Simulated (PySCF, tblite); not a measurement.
# C3H4O2: Lewis adducts, NMR shifts, part 2 of 3

tblite 0.8.0 and PySCF 2.14.0. Atoms count from 0.

## 13. Optimising the geometry at PBE0-D3(BJ)/ma-def2-SVP

This step treats C₃H₅O₂−, `C=COC[O-]`.

The job: settings as JSON, then the geometry in Å.

```
{"job": {"xc": "PBE0", "basis": "ma-def2-SVP", "d3": "d3bj", "grid": 1, "kind": "geom"}, "charge": -1, "multiplicity": 1}
C     -1.744937     0.470055     0.070349
C     -0.520294    -0.047750     0.177187
O      0.532500     0.568869     0.659720
C      1.867786    -0.344842     0.646304
O      1.712084    -1.498511     0.186187
H     -1.970959     1.475991     0.386417
H     -2.554741    -0.110174    -0.338770
H     -0.313114    -1.073644    -0.149887
H      2.531004     0.371873     0.075195
H      2.129575    -0.238532     1.741760
```

The program printed:

```text
step   0  E = -267.27647445  max force = 0.023309
step   1  E = -267.27818157  max force = 0.005640
step   2  E = -267.27824696  max force = 0.001132
step   3  E = -267.27826475  max force = 0.000537
step   4  E = -267.27827883  max force = 0.000294
optimisation converged
```

Run time: 17 s. Hardware: 1 thread of Arm Neoverse V2, shared host.

Relaxation path:

| step | energy from step 0 (eV) | largest force component (eV/Å) |
| --- | --- | --- |
| 0 | 0.0000 | 1.1986 |
| 1 | -0.0465 | 0.2900 |
| 2 | -0.0482 | 0.0582 |
| 3 | -0.0487 | 0.0276 |
| 4 | -0.0491 | 0.0151 |

Distances of close pairs at the start and the end, largest changes first:

| bond | before (Å) | after (Å) | change (Å) |
| --- | --- | --- | --- |
| O2–C3 | 1.618 | 1.694 | +0.076 |
| C0–C1 | 1.334 | 1.361 | +0.027 |
| C0–H5 | 1.078 | 1.094 | +0.016 |
| C0–H6 | 1.077 | 1.093 | +0.016 |
| C1–O2 | 1.312 | 1.299 | -0.013 |
| C1–H7 | 1.097 | 1.107 | +0.011 |
| C3–H9 | 1.131 | 1.125 | -0.007 |
| C3–H8 | 1.131 | 1.125 | -0.007 |

The end geometry stands in the next job.

| at the end point | value |
| --- | --- |
| rotational constants (GHz, main isotopes) | 16.234, 2.896, 2.499 |

## 14. Harmonic vibrations (C₃H₅O₂−, C=C[O-].C=O): PBE0-D3(BJ)/ma-def2-SVP

The job: settings as JSON, then the geometry in Å.

```
{"job": {"xc": "PBE0", "basis": "ma-def2-SVP", "d3": "d3bj", "grid": 2, "kind": "hessian"}, "charge": -1, "multiplicity": 1}
C     -1.792659     0.452513     0.074950
C     -0.532896    -0.050602     0.181271
O      0.490643     0.556483     0.701315
C      1.928920    -0.336272     0.646986
O      1.810310    -1.483630     0.147066
H     -2.043779     1.454898     0.435302
H     -2.580797    -0.151008    -0.381467
H     -0.306571    -1.067045    -0.194781
H      2.508682     0.445908     0.083884
H      2.143458    -0.239883     1.746638
```

The program printed:

```text
coarse grid: 8536 points
cycle   1  E = -267.0411953412  dE =  4.997e-01  |g| = 9.288e-01  |ddm| = 3.433e+00
cycle   2  E = -266.5628755509  dE =  4.783e-01  |g| = 1.781e+00  |ddm| = 1.103e+01
cycle   3  E = -267.2209607234  dE = -6.581e-01  |g| = 1.835e-01  |ddm| = 1.057e+01
cycle   4  E = -267.2267184967  dE = -5.758e-03  |g| = 1.051e-01  |ddm| = 3.016e-01
cycle   5  E = -267.2287987639  dE = -2.080e-03  |g| = 3.616e-02  |ddm| = 1.240e-01
cycle   6  E = -267.2290514654  dE = -2.527e-04  |g| = 9.529e-03  |ddm| = 4.342e-02
cycle   7  E = -267.2290719936  dE = -2.053e-05  |g| = 2.736e-03  |ddm| = 1.210e-02
cycle   8  E = -267.2290739593  dE = -1.966e-06  |g| = 3.297e-04  |ddm| = 4.060e-03
final grid: 82904 points
cycle   9  E = -267.2782587994  dE = -4.035e-06  |g| = 1.047e-02  |ddm| = 4.233e-02
cycle  10  E = -267.2782180591  dE =  4.074e-05  |g| = 1.778e-02  |ddm| = 2.460e-02
cycle  11  E = -267.2782801771  dE = -6.212e-05  |g| = 1.384e-03  |ddm| = 1.688e-02
cycle  12  E = -267.2782806539  dE = -4.769e-07  |g| = 3.150e-04  |ddm| = 1.720e-03
cycle  13  E = -267.2782806719  dE = -1.792e-08  |g| = 1.195e-04  |ddm| = 4.062e-04
cycle  14  E = -267.2782806746  dE = -2.754e-09  |g| = 3.571e-05  |ddm| = 1.326e-04
cycle  15  E = -267.2782806749  dE = -2.659e-10  |g| = 8.750e-06  |ddm| = 3.948e-05
cycle  16  E = -267.2782806749  dE = -1.938e-11  |g| = 9.671e-07  |ddm| = 1.598e-05
converged SCF energy = -267.2782806749

mode    cm-1
  1      97.1
  2     181.2
  3     203.6
  4     224.4
  5     568.7
  6     628.8
  7     640.2
  8     732.1
  9     995.6
 10    1025.6
 11    1052.4
 12    1225.2
 13    1234.8
 14    1288.2
 15    1343.2
 16    1421.9
 17    1448.5
 18    1592.8
 19    1680.8
 20    2802.5
 21    2808.0
 22    3066.6
 23    3150.8
 24    3252.2
ZPE 195.382  H(298)-E 213.547  G(298)-E 119.067 kJ/mol  S 316.89 J/(mol K)
```

Wall time 2.7 min (1 thread of Arm Neoverse V2, shared host); peak memory 1.6 GiB.

Zero-point energy 195.38 kJ/mol (xTB gave 188.52).

## 15. Single point (C3H5O2−, C=C[O-].C=O): wB97X-D3(BJ)/ma-def2-TZVP

Geometry: PBE0-D3(BJ)/ma-def2-SVP.

The job, as its differences from that of step 14:

```diff
@@ -1,2 +1,2 @@
-{"job": {"xc": "PBE0", "basis": "ma-def2-SVP", "d3": "d3bj", "grid": 2, "kind": "hessian"}, "charge": -1, "multiplicity": 1}
+{"job": {"kind": "sp", "xc": "wB97X", "basis": "ma-def2-TZVP", "d3": "d3bj", "grid": 2}, "charge": -1, "multiplicity": 1}
 C     -1.792659     0.452513     0.074950
```

The program printed:

```text
coarse grid: 8536 points
cycle   1  E = -267.7475660294  dE =  5.873e-01  |g| = 1.024e+00  |ddm| = 2.291e+00
cycle   2  E = -267.6613523186  dE =  8.621e-02  |g| = 1.311e+00  |ddm| = 4.554e+00
cycle   3  E = -267.9538564193  dE = -2.925e-01  |g| = 7.835e-02  |ddm| = 3.646e+00
cycle   4  E = -267.9548048873  dE = -9.485e-04  |g| = 5.318e-02  |ddm| = 1.743e-01
cycle   5  E = -267.9553227386  dE = -5.179e-04  |g| = 1.535e-02  |ddm| = 8.640e-02
cycle   6  E = -267.9553732533  dE = -5.051e-05  |g| = 5.822e-03  |ddm| = 3.982e-02
cycle   7  E = -267.9553852296  dE = -1.198e-05  |g| = 1.593e-03  |ddm| = 1.782e-02
cycle   8  E = -267.9553870794  dE = -1.850e-06  |g| = 5.408e-04  |ddm| = 9.744e-03
final grid: 82904 points
cycle   9  E = -267.9505558145  dE = -3.143e-05  |g| = 5.325e-03  |ddm| = 4.582e-02
cycle  10  E = -267.9505545566  dE =  1.258e-06  |g| = 6.047e-03  |ddm| = 7.882e-03
cycle  11  E = -267.9505604276  dE = -5.871e-06  |g| = 3.664e-04  |ddm| = 4.326e-03
cycle  12  E = -267.9505604616  dE = -3.396e-08  |g| = 2.234e-04  |ddm| = 8.170e-04
cycle  13  E = -267.9505604727  dE = -1.112e-08  |g| = 6.847e-05  |ddm| = 4.162e-04
cycle  14  E = -267.9505604741  dE = -1.419e-09  |g| = 3.796e-05  |ddm| = 2.267e-04
converged SCF energy = -267.9505604741
```

It took 8.4 s on 1 thread of Arm Neoverse V2, shared host; peak memory 0.84 GiB.

## 16. Single point (C₃H₅O₂−, C=C[O-].C=O): wB97X-D3(BJ)/ma-def2-TZVP in toluene

Geometry: PBE0-D3(BJ)/ma-def2-SVP.

The job, as its differences from that of step 15:

```diff
@@ -1,2 +1,2 @@
-{"job": {"kind": "sp", "xc": "wB97X", "basis": "ma-def2-TZVP", "d3": "d3bj", "grid": 2}, "charge": -1, "multiplicity": 1}
+{"job": {"kind": "sp", "xc": "wB97X", "basis": "ma-def2-TZVP", "d3": "d3bj", "grid": 2, "solvent": "toluene"}, "charge": -1, "multiplicity": 1}
 C     -1.792659     0.452513     0.074950
```

The program printed:

```text
final grid: 82904 points
cycle   1  E = -268.0030810423  dE = -6.212e-04  |g| = 1.950e-02  |ddm| = 2.891e-01
cycle   2  E = -268.0031289921  dE = -4.795e-05  |g| = 1.941e-02  |ddm| = 6.563e-02
cycle   3  E = -268.0031959648  dE = -6.697e-05  |g| = 2.858e-03  |ddm| = 1.798e-02
cycle   4  E = -268.0032008233  dE = -4.859e-06  |g| = 1.489e-03  |ddm| = 1.311e-02
cycle   5  E = -268.0032019423  dE = -1.119e-06  |g| = 3.905e-04  |ddm| = 5.267e-03
cycle   6  E = -268.0032020377  dE = -9.538e-08  |g| = 2.960e-04  |ddm| = 1.133e-03
cycle   7  E = -268.0032020684  dE = -3.071e-08  |g| = 7.545e-05  |ddm| = 7.525e-04
cycle   8  E = -268.0032020716  dE = -3.214e-09  |g| = 3.039e-05  |ddm| = 3.632e-04
converged SCF energy = -268.0032020716
```

Run time: 7.5 s. Hardware: 1 thread of Arm Neoverse V2, shared host; peak memory 0.94 GiB.

## 17. Single point (C3H4O2): wB97X-D3(BJ)/ma-def2-TZVP in toluene

Geometry: PBE0-D3(BJ)/ma-def2-SVP.

The job: settings as JSON, then the geometry in Å.

```
{"job": {"kind": "sp", "xc": "wB97X", "basis": "ma-def2-TZVP", "d3": "d3bj", "grid": 2, "solvent": "toluene"}, "charge": 0, "multiplicity": 1}
C     -1.689551     0.467884     0.153058
C     -0.529603    -0.180967     0.159385
O      0.643083     0.505807     0.363197
C      1.801551    -0.172722     0.361839
O      1.923732    -1.350684     0.198290
H     -1.739568     1.547644     0.307212
H     -2.614349    -0.086011    -0.009017
H     -0.410255    -1.256950     0.011639
H      2.632002     0.538411     0.537810
```

The program printed:

```text
final grid: 77528 points
cycle   1  E = -267.3343019552  dE = -1.661e-04  |g| = 1.505e-02  |ddm| = 9.150e-02
cycle   2  E = -267.3342913357  dE =  1.062e-05  |g| = 1.870e-02  |ddm| = 2.381e-02
cycle   3  E = -267.3343483698  dE = -5.703e-05  |g| = 1.596e-03  |ddm| = 1.047e-02
cycle   4  E = -267.3343492842  dE = -9.144e-07  |g| = 1.078e-03  |ddm| = 4.144e-03
cycle   5  E = -267.3343495847  dE = -3.005e-07  |g| = 2.039e-04  |ddm| = 1.701e-03
cycle   6  E = -267.3343496009  dE = -1.627e-08  |g| = 7.586e-05  |ddm| = 4.552e-04
cycle   7  E = -267.3343496035  dE = -2.535e-09  |g| = 2.031e-05  |ddm| = 1.974e-04
converged SCF energy = -267.3343496035
```

Wall time 6.4 s (1 thread of Arm Neoverse V2, shared host); peak memory 0.88 GiB.

## 18. Single point (H−): wB97X-D3(BJ)/aug-cc-pVQZ in toluene

Geometry: atom.

The job: settings as JSON, then the geometry in Å.

```
{"job": {"kind": "sp", "xc": "wB97X", "basis": "aug-cc-pVQZ", "d3": "d3bj", "grid": 2, "solvent": "toluene"}, "charge": -1, "multiplicity": 1}
H      0.000000     0.000000     0.000000
```

The program printed:

```text
final grid: 5376 points
cycle   1  E = -0.6057990686  dE = -9.593e-03  |g| = 3.935e-02  |ddm| = 3.783e-01
cycle   2  E = -0.6072833420  dE = -1.484e-03  |g| = 1.456e-02  |ddm| = 1.770e-01
cycle   3  E = -0.6076375520  dE = -3.542e-04  |g| = 2.108e-03  |ddm| = 1.172e-01
cycle   4  E = -0.6076471555  dE = -9.604e-06  |g| = 8.598e-05  |ddm| = 2.360e-02
cycle   5  E = -0.6076471625  dE = -7.048e-09  |g| = 6.770e-06  |ddm| = 8.845e-04
converged SCF energy = -0.6076471625
```

It took 0.06 s on 1 thread of Arm Neoverse V2, shared host.

## 19. Relaxing the molecule with GFN2-xTB

This step treats C4H7O2−, `C=CO[C@@H](C)[O-]`.

The job: settings as JSON, then the geometry in Å.

```
{"job": {"kind": "relax", "xc": "GFN2-xTB", "basis": "xTB"}, "charge": -1, "multiplicity": 1}
C     -1.673300     0.461800     0.147800
C     -0.540300    -0.172300     0.136400
O      0.660500     0.498200     0.366400
C      1.799100    -0.158100     0.341200
O      1.920500    -1.354500     0.209600
H     -1.750600     1.545900     0.298400
H     -2.613900    -0.080200    -0.020000
H     -0.398800    -1.247900     0.016700
H      2.641000     0.531600     0.536600
C      1.854200    -0.334900     1.890600
H      1.325300     0.504300     2.377100
H      1.375400    -1.294200     2.192900
H      2.910200    -0.335500     2.245700
```

The program printed:

```text
step      E/eV     max force
  0    -551.94550   11.323
  1    -554.09919    5.820
  2    -554.95412    3.153
  3    -555.34731    1.403
  4    -555.48854    1.621
  5    -555.64788    0.947
  6    -555.70196    0.557
  7    -555.74523    0.474
  8    -555.76583    0.278
  9    -555.77140    0.226
 10    -555.77488    0.174
 11    -555.77804    0.124
 12    -555.78143    0.133
 13    -555.78516    0.193
 14    -555.78912    0.236
 15    -555.79276    0.190
 16    -555.79532    0.117
 17    -555.79683    0.113
 18    -555.79817    0.118
 19    -555.79993    0.140
 20    -555.80199    0.117
 21    -555.80406    0.133
 22    -555.80589    0.154
 23    -555.80778    0.199
 24    -555.80978    0.187
 25    -555.81153    0.121
 26    -555.81300    0.107
 27    -555.81444    0.107
 28    -555.81602    0.124
 29    -555.81776    0.112
 30    -555.81943    0.104
 31    -555.82093    0.097
 32    -555.82258    0.107
 33    -555.82438    0.111
 34    -555.82611    0.117
 35    -555.82790    0.108
 36    -555.82989    0.107
 37    -555.83202    0.121
 38    -555.83435    0.111
 39    -555.83685    0.125
 40    -555.83923    0.138
 41    -555.84056    0.258
 42    -555.84364    0.135
 43    -555.84659    0.097
 44    -555.85010    0.104
 45    -555.85144    0.111
 46    -555.85240    0.081
 47    -555.85317    0.051
 48    -555.85364    0.038
 49    -555.85391    0.039
 50    -555.85408    0.044
 51    -555.85423    0.037
 52    -555.85436    0.025
 53    -555.85444    0.023
 54    -555.85450    0.023
 55    -555.85456    0.023
 56    -555.85468    0.027
 57    -555.85480    0.024
 58    -555.85490    0.030
 59    -555.85501    0.034
 60    -555.85518    0.035
 61    -555.85545    0.053
 62    -555.85584    0.056
 63    -555.85625    0.050
 64    -555.85661    0.052
 65    -555.85692    0.046
 66    -555.85722    0.042
 67    -555.85751    0.041
 68    -555.85773    0.037
 69    -555.85789    0.031
 70    -555.85801    0.028
 71    -555.85811    0.037
 72    -555.85822    0.027
 73    -555.85833    0.023
 74    -555.85840    0.020
 75    -555.85844    0.014
 76    -555.85847    0.015
 77    -555.85850    0.013
 78    -555.85853    0.012
 79    -555.85856    0.017
 80    -555.85860    0.022
 81    -555.85865    0.021
 82    -555.85871    0.021
 83    -555.85878    0.022
 84    -555.85884    0.023
 85    -555.85889    0.021
 86    -555.85895    0.020
 87    -555.85902    0.021
 88    -555.85912    0.034
 89    -555.85923    0.028
 90    -555.85932    0.025
 91    -555.85938    0.019
 92    -555.85941    0.017
 93    -555.85946    0.016
 94    -555.85954    0.019
 95    -555.85962    0.016
 96    -555.85967    0.010
 97    -555.85969    0.005
```

Along the way: (not every step is listed)

| step | energy from step 0 (eV) | largest force (eV/Å) |
| --- | --- | --- |
| 0 | 0.0000 | 11.3229 |
| 1 | -2.1537 | 5.8201 |
| 2 | -3.0086 | 3.1534 |
| 3 | -3.4018 | 1.4032 |
| 4 | -3.5430 | 1.6209 |
| 5 | -3.7024 | 0.9474 |
| 6 | -3.7565 | 0.5574 |
| 7 | -3.7997 | 0.4741 |
| 8 | -3.8203 | 0.2782 |
| 16 | -3.8498 | 0.1169 |
| 24 | -3.8643 | 0.1870 |
| 32 | -3.8771 | 0.1070 |
| 40 | -3.8937 | 0.1380 |
| 48 | -3.9081 | 0.0378 |
| 56 | -3.9092 | 0.0272 |
| 64 | -3.9111 | 0.0520 |
| 72 | -3.9127 | 0.0275 |
| 80 | -3.9131 | 0.0220 |
| 88 | -3.9136 | 0.0340 |
| 92 | -3.9139 | 0.0170 |
| 93 | -3.9140 | 0.0164 |
| 94 | -3.9140 | 0.0186 |
| 95 | -3.9141 | 0.0164 |
| 96 | -3.9142 | 0.0100 |
| 97 | -3.9142 | 0.0049 |

Distances of close pairs at the start and the end, largest changes first:

| bond | before (Å) | after (Å) | change (Å) |
| --- | --- | --- | --- |
| O2–C3 | 1.314 | 1.646 | +0.332 |
| C1–O2 | 1.394 | 1.309 | -0.085 |
| C3–O4 | 1.210 | 1.253 | +0.043 |
| C0–C1 | 1.298 | 1.334 | +0.036 |
| C3–H8 | 1.106 | 1.132 | +0.027 |
| C9–H11 | 1.114 | 1.088 | -0.026 |
| C9–H12 | 1.114 | 1.090 | -0.024 |
| C0–H6 | 1.098 | 1.077 | -0.021 |

The end geometry stands in the next job.

## 20. Vibrational analysis with GFN2-xTB

The job: settings as JSON, then the geometry in Å.

```
{"job": {"kind": "ir", "xc": "GFN2-xTB", "basis": "xTB"}, "charge": -1, "multiplicity": 1}
C     -1.831436     0.421130    -0.024303
C     -0.587131    -0.048252     0.083799
O      0.431400     0.589181     0.603310
C      1.812431    -0.306297     0.628572
O      1.702274    -1.396594     0.021873
H     -2.105395     1.404292     0.324154
H     -2.607644    -0.173574    -0.475814
H     -0.335134    -1.050633    -0.284611
H      2.481567     0.482549     0.168140
C      2.086489    -0.328771     2.155637
H      1.996649     0.671674     2.572761
H      1.371150    -0.991584     2.638122
H      3.093973    -0.708961     2.327662
```

The program printed:

```text
mode    cm-1     km/mol
  1      58.9      5.67
  2     166.5      8.38
  3     175.1      1.18
  4     214.1     19.49
  5     311.4     67.95
  6     349.3     35.66
  7     479.9     31.91
  8     552.7    228.11
  9     634.3      2.74
 10     681.2     16.89
 11     699.0     22.59
 12     879.4     56.57
 13     987.6     40.46
 14     991.3     70.65
 15    1015.5      4.50
 16    1050.3     74.01
 17    1173.6    222.54
 18    1266.9     13.17
 19    1309.9     49.45
 20    1341.9      3.68
 21    1360.4     15.89
 22    1420.3     93.16
 23    1484.7    105.31
 24    1494.6     42.57
 25    1507.3    318.84
 26    1693.1    294.09
 27    2426.7    426.49
 28    2880.5     37.53
 29    2983.3    107.47
 30    3010.7     62.51
 31    3018.8     61.48
 32    3073.8     73.73
 33    3091.8    143.11
ZPE 261.891  H(298)-E 283.429  G(298)-E 181.246 kJ/mol  S 342.72 J/(mol K)
```

Which atoms move in the most intense modes:

| cm⁻¹ | km/mol | atoms |
| --- | --- | --- |
| 553 | 228.1 | C3 28 %, O2 24 %, C1 13 % |
| 1174 | 222.5 | H8 52 %, C1 17 % |
| 1485 | 105.3 | H12 37 %, H10 26 %, C3 13 % |
| 1507 | 318.8 | C3 40 %, O4 19 %, H12 15 %, H11 13 % |
| 1693 | 294.1 | C1 55 %, C0 35 % |
| 2427 | 426.5 | H8 95 % |
| 2983 | 107.5 | H12 93 % |
| 3092 | 143.1 | H6 67 %, H5 23 % |

## 21. Relaxing the molecule at PBE0-D3(BJ)/ma-def2-SVP

This step treats C4H7O2−, `C=CO[C@@H](C)[O-]`.

The job, as its differences from that of step 20:

```diff
@@ -1,2 +1,2 @@
-{"job": {"kind": "ir", "xc": "GFN2-xTB", "basis": "xTB"}, "charge": -1, "multiplicity": 1}
+{"job": {"xc": "PBE0", "basis": "ma-def2-SVP", "d3": "d3bj", "grid": 1, "kind": "geom"}, "charge": -1, "multiplicity": 1}
 C     -1.831436     0.421130    -0.024303
```

The program printed:

```text
step   0  E = -306.52560919  max force = 0.022165
step   1  E = -306.52780320  max force = 0.004891
step   2  E = -306.52790970  max force = 0.001226
step   3  E = -306.52794173  max force = 0.000720
step   4  E = -306.52796041  max force = 0.000224
step   5  E = -306.52796670  max force = 0.000115
optimisation converged
```

It took 40 s on 1 thread of Arm Neoverse V2, shared host; peak memory 0.54 GiB.

Relaxation path:

| step | energy from step 0 (eV) | largest force component (eV/Å) |
| --- | --- | --- |
| 0 | 0.0000 | 1.1398 |
| 1 | -0.0597 | 0.2515 |
| 2 | -0.0626 | 0.0630 |
| 3 | -0.0635 | 0.0370 |
| 4 | -0.0640 | 0.0115 |
| 5 | -0.0642 | 0.0059 |

Close pairs (by a distance rule), those that changed most:

| bond | before (Å) | after (Å) | change (Å) |
| --- | --- | --- | --- |
| O2–C3 | 1.646 | 1.734 | +0.088 |
| C0–C1 | 1.334 | 1.361 | +0.027 |
| C3–C9 | 1.552 | 1.526 | -0.026 |
| C0–H5 | 1.078 | 1.095 | +0.016 |
| C0–H6 | 1.077 | 1.093 | +0.016 |
| C9–H10 | 1.088 | 1.101 | +0.014 |
| C9–H12 | 1.090 | 1.104 | +0.014 |
| C9–H11 | 1.088 | 1.101 | +0.013 |

The next job starts from the end point, and lists it.

| at the end point | value |
| --- | --- |
| point group (found at 0.08 Å tolerance) | C1 |
| rotational constants (GHz, main isotopes) | 7.917, 2.101, 1.787 |

## 22. Harmonic vibrations (C₄H₇O₂−, C=C[O-].CC=O): PBE0-D3(BJ)/ma-def2-SVP

The job: settings as JSON, then the geometry in Å.

```
{"job": {"xc": "PBE0", "basis": "ma-def2-SVP", "d3": "d3bj", "grid": 2, "kind": "hessian"}, "charge": -1, "multiplicity": 1}
C     -1.919121     0.411131     0.013107
C     -0.645206    -0.055694     0.119731
O      0.344804     0.542520     0.706318
C      1.835119    -0.340504     0.625927
O      1.708070    -1.457016     0.066295
H     -2.216856     1.374249     0.439474
H     -2.671926    -0.184112    -0.509405
H     -0.376954    -1.037378    -0.319044
H      2.371356     0.476199     0.066154
C      2.190233    -0.292397     2.109179
H      2.106752     0.728483     2.514265
H      1.517706    -0.962005     2.667521
H      3.226670    -0.649863     2.238933
```

The program printed:

```text
coarse grid: 10856 points
cycle   1  E = -306.2669067911  dE =  5.698e-01  |g| = 9.618e-01  |ddm| = 3.894e+00
cycle   2  E = -305.4791277269  dE =  7.878e-01  |g| = 2.080e+00  |ddm| = 2.781e+01
cycle   3  E = -306.4492243294  dE = -9.701e-01  |g| = 3.137e-01  |ddm| = 2.750e+01
cycle   4  E = -306.4682212555  dE = -1.900e-02  |g| = 1.556e-01  |ddm| = 5.920e-01
cycle   5  E = -306.4719708223  dE = -3.750e-03  |g| = 7.281e-02  |ddm| = 2.295e-01
cycle   6  E = -306.4730508091  dE = -1.080e-03  |g| = 1.458e-02  |ddm| = 1.038e-01
cycle   7  E = -306.4730980185  dE = -4.721e-05  |g| = 5.044e-03  |ddm| = 2.536e-02
cycle   8  E = -306.4731045399  dE = -6.521e-06  |g| = 7.712e-04  |ddm| = 1.045e-02
final grid: 104856 points
cycle   9  E = -306.5279180772  dE = -8.659e-06  |g| = 1.151e-02  |ddm| = 4.864e-02
cycle  10  E = -306.5278697795  dE =  4.830e-05  |g| = 1.944e-02  |ddm| = 3.104e-02
cycle  11  E = -306.5279446383  dE = -7.486e-05  |g| = 1.552e-03  |ddm| = 2.086e-02
cycle  12  E = -306.5279452461  dE = -6.077e-07  |g| = 2.282e-04  |ddm| = 2.603e-03
cycle  13  E = -306.5279452509  dE = -4.831e-09  |g| = 1.835e-04  |ddm| = 4.923e-04
cycle  14  E = -306.5279452579  dE = -7.020e-09  |g| = 4.348e-05  |ddm| = 2.113e-04
cycle  15  E = -306.5279452583  dE = -3.531e-10  |g| = 1.194e-05  |ddm| = 5.718e-05
cycle  16  E = -306.5279452583  dE = -3.797e-11  |g| = 1.094e-06  |ddm| = 2.080e-05
converged SCF energy = -306.5279452583

mode    cm-1
  1      62.8
  2     148.5
  3     174.8
  4     201.9
  5     234.6
  6     342.6
  7     487.7
  8     553.9
  9     627.0
 10     641.0
 11     733.4
 12     887.1
 13     984.5
 14     998.4
 15    1043.0
 16    1103.0
 17    1174.0
 18    1267.0
 19    1329.2
 20    1333.5
 21    1359.5
 22    1425.2
 23    1436.6
 24    1443.6
 25    1586.8
 26    1678.8
 27    2796.1
 28    3031.2
 29    3053.3
 30    3126.2
 31    3148.9
 32    3151.8
 33    3250.3
ZPE 268.061  H(298)-E 289.975  G(298)-E 186.755 kJ/mol  S 346.20 J/(mol K)
```

Wall time 6.3 min (1 thread of Arm Neoverse V2, shared host); peak memory 2 GiB.

Zero-point energy 268.06 kJ/mol (xTB gave 261.89).

[end of part 2 of 3]
